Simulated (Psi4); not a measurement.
# CHClF2 (difluorochloromethane) at BP86/aug-cc-pVDZ (sweep point 3)

Aim: the vertical ionisation energy of CHClF2 (difluorochloromethane) at BP86/aug-cc-pVDZ (sweep point 3), from 2 runs. Input form: a Python script.

The calculation is run with Psi4 1.11.

4 further runs of the same task are left out: 4 set aside as unsound or not needed.

## 1. The system as given

CHClF2 has 5 atoms, charge 0, and is taken as a singlet. As SMILES, `FC(F)Cl`. The coordinates come from a PBE0-D4/def2-TZVP relaxation.

Bond lengths: F1–C2 1.334 Å, C2–F3 1.334 Å, C2–Cl4 1.763 Å, C2–H5 1.090 Å. Angles: F1–C2–F3 108.3°, F1–C2–Cl4 109.7°, F3–C2–Cl4 109.7°, F1–C2–H5 110.0°, F3–C2–H5 110.0°, Cl4–C2–H5 109.0°.

## 2. The energy at BP86/aug-cc-pVDZ (sweep point 3)

File job.py:

```python
import psi4

psi4.set_memory('1600 MB')
psi4.set_num_threads(1)
psi4.set_output_file('run.log', False)

mol = psi4.geometry("""
F      0.038900    -0.568100     1.222300
C      0.109400     0.023600     0.028300
F      0.844200    -0.745900    -0.776900
Cl    -1.511000     0.208900    -0.640800
H      0.568600     1.007800     0.125800
units angstrom
symmetry c1
""")

psi4.set_options({
    'basis': 'aug-cc-pVDZ',
    'puream': True,
    'scf_type': 'pk',
    'dft_radial_points': 35,
    'dft_spherical_points': 110,
})

e_tot, wfn = psi4.energy("BP86", molecule=mol, return_wfn=True)
print(f'BP86 energy: {e_tot:.10f} Eh')
```

Started as:

```
$ python job.py
```

run.log:

```text
[...]
  Running in c1 symmetry.
[...]
  Nuclear repulsion =  168.406744960820134
[...]
  Multiplicity = 1
[...]
  Nalpha       = 21
  Nbeta        = 21
[...]
    Number of basis functions: 105
[...]
   @RKS iter   1:  -698.58528437314646   -3.30272e-02   4.08309e-03 ADIIS/DIIS
[...]
   @RKS iter   8:  -698.66440295121345   -6.21876e-08   6.76351e-07 DIIS
[...]
    Orbital Energies [Eh]
    ---------------------
    Doubly Occupied:
       1A   -100.763946     2A    -24.358201     3A    -24.358162
       4A    -10.139025     5A     -9.213413     6A     -7.037609
       7A     -7.026274     8A     -7.026119     9A     -1.212139
      10A     -1.149592    11A     -0.814841    12A     -0.647563
      13A     -0.543535    14A     -0.540998    15A     -0.503293
      16A     -0.405998    17A     -0.402632    18A     -0.384241
      19A     -0.341910    20A     -0.304120    21A     -0.303616
[...]
  @RKS Final Energy:  -698.66440295121345
   => Energetics <=
    Nuclear Repulsion Energy =            168.4067449608201343
    One-Electron Energy =               -1300.0455430755102952
    Two-Electron Energy =                 487.9440664056264723
    DFT Exchange-Correlation Energy =     -54.9696712421497509
    Empirical Dispersion Energy =           0.0000000000000000
    VV10 Nonlocal Energy =                  0.0000000000000000
    Total Energy =                       -698.6644029512134466
[...]
 Multipole Moments:
 ------------------------------------------------------------------------------------
     Multipole            Electronic (a.u.)      Nuclear  (a.u.)        Total (a.u.)
 ------------------------------------------------------------------------------------
 L = 1.  Multiply by 2.5417464519 to convert [e a0] to [Debye]
 Dipole X            :         -0.1148609            0.3419783            0.2271174
 Dipole Y            :         -1.1591783            1.6382840            0.4791057
 Dipole Z            :          0.0566434           -0.0079884            0.0486550
 Magnitude           :                                                    0.5324396
[...]
```

Standard output:

```text
BP86 energy: -698.6644029512 Eh
```

Wall time 3.9 s (1 thread of AMD EPYC 9R45 (Zen 5), shared host); peak memory 0.57 GiB.

## 3. The doublet cation

File run.py:

```python
import psi4

psi4.set_memory(1600000000)
psi4.set_num_threads(1)
psi4.set_output_file('output.dat', False)

geom = psi4.geometry("""
1 2
F      0.038900    -0.568100     1.222300
C      0.109400     0.023600     0.028300
F      0.844200    -0.745900    -0.776900
Cl    -1.511000     0.208900    -0.640800
H      0.568600     1.007800     0.125800
units angstrom
symmetry c1
""")

psi4.set_options({
    'basis': 'aug-cc-pVDZ',
    'reference': 'uks',
    'puream': True,
    'scf_type': 'pk',
    'dft_radial_points': 35,
    'dft_spherical_points': 110,
    'maxiter': 150,
})

e = psi4.energy('bp86')
print(f'bp86 energy: {e:.10f} Eh')
```

Started as:

```
$ python run.py
```

output.dat:

```text
[...]
  Running in c1 symmetry.
[...]
  Nuclear repulsion =  168.406744960820134
[...]
  Multiplicity = 2
[...]
  Nalpha       = 21
  Nbeta        = 20
[...]
    Number of basis functions: 105
[...]
   @UKS iter   1:  -698.10290995636694    4.49347e-01   4.34537e-03 DIIS/ADIIS
[...]
   @UKS iter  16:  -698.21418103176484    1.60308e-08   2.71837e-07 DIIS
[...]
   @S^2 Observed:                7.517010142E-01
[...]
    Orbital Energies [Eh]
    ---------------------
    Alpha Occupied:
       1A   -101.119164     2A    -24.620146     3A    -24.620118
       4A    -10.419028     5A     -9.564014     6A     -7.391271
       7A     -7.382350     8A     -7.371975     9A     -1.470210
      10A     -1.405747    11A     -1.138970    12A     -0.925112
      13A     -0.812455    14A     -0.794754    15A     -0.785530
      16A     -0.668221    17A     -0.662631    18A     -0.637801
      19A     -0.634846    20A     -0.615553    21A     -0.601067
    Alpha Virtual:
      22A     -0.315943    23A     -0.216383    24A     -0.200792
      25A     -0.181707    26A     -0.150115    27A     -0.107314
[...]
  @UKS Final Energy:  -698.21418103176484
   => Energetics <=
    Nuclear Repulsion Energy =            168.4067449608201343
    One-Electron Energy =               -1287.8523553980498946
    Two-Electron Energy =                 475.8228827629360467
    DFT Exchange-Correlation Energy =     -54.5914533574711385
    Empirical Dispersion Energy =           0.0000000000000000
    VV10 Nonlocal Energy =                  0.0000000000000000
    Total Energy =                       -698.2141810317648378
[...]
 Multipole Moments:
 ------------------------------------------------------------------------------------
     Multipole            Electronic (a.u.)      Nuclear  (a.u.)        Total (a.u.)
 ------------------------------------------------------------------------------------
 L = 1.  Multiply by 2.5417464519 to convert [e a0] to [Debye]
 Dipole X            :         -0.7270008            0.3419783           -0.3850225
 Dipole Y            :         -0.6876292            1.6382840            0.9506548
 Dipole Z            :         -0.2317936           -0.0079884           -0.2397820
 Magnitude           :                                                    1.0533197
[...]
```

Standard output:

```text
bp86 energy: -698.2141810318 Eh
```

It took 4.8 s on 1 thread of AMD EPYC 9R45 (Zen 5), shared host; peak memory 0.58 GiB.

## 4. Results

At BP86/aug-cc-pVDZ (sweep point 3):

| quantity | value |
| --- | --- |
| singlet CHClF2: total energy | -698.66440 Eh |
| singlet CHClF2: dipole moment | 1.35 D |
| singlet CHClF2: HOMO energy | -8.26 eV |
| singlet CHClF2: LUMO energy | -0.94 eV |
| singlet CHClF2: HOMO–LUMO gap | 7.32 eV |
| doublet cation: total energy | -698.21418 Eh |
| doublet cation: HOMO energy (highest over α and β) | -16.12 eV |
| doublet cation: LUMO energy (lowest over α and β) | -16.08 eV |
| doublet cation: ⟨S²⟩ | 0.752 |
| vertical ionisation energy (to the doublet cation) | 12.251 eV |

Removing an electron at fixed nuclei costs 12.25 eV (1182 kJ/mol). The negative HOMO energy of the first species, 8.26 eV, lies 3.99 eV below that difference.
